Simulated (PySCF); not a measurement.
Gas-phase reaction: 2 Al(CH3)2OH + C4H8 (trans-2-butene) → Al2O + CH3CHO (ethanal) + 3 C2H6

Method: PySCF energies plus ideal-gas RRHO corrections (1 bar). † marks an energy on the PBE0/def2-TZVP geometry and frequencies; other levels use their own. CCSD(T) freezes the core. 6-31G* has spherical d functions here. All species are closed-shell singlets. B3LYP is the form with VWN-RPA correlation. Al(CH3)2OH: computed as isolated molecules; such fragments, hydroxides, amides, oligomers or adducts are transient or little studied in the gas. CCSD(T) isn't extrapolated to the basis-set limit. Warning, large T1 diagnostic: Al2O (CCSD(T)/def2-SVP†).

| level | ΔH°(298 K), kJ |
|---|---|
| B3LYP/def2-TZVP† | 149 |
| BLYP/def2-TZVP† | 128 |
| CCSD(T)/def2-SVP† | … |
| HF/6-31G* | 58 |
| M06-2X/def2-TZVP† | … |
| PBE/def2-SVP | … |
| PBE/def2-TZVP† | 169 |
| PBE0/def2-QZVP† | … |
| PBE0/def2-SVP† | 166 |
| PBE0/def2-TZVP | 183 |

Problem. Some entries are withheld; supply them.

Solution. 
- CCSD(T)/def2-SVP†, ΔH°(298 K), kJ: 112
- M06-2X/def2-TZVP†, ΔH°(298 K), kJ: 194
- PBE/def2-SVP, ΔH°(298 K), kJ: 149
- PBE0/def2-QZVP†, ΔH°(298 K), kJ: 196
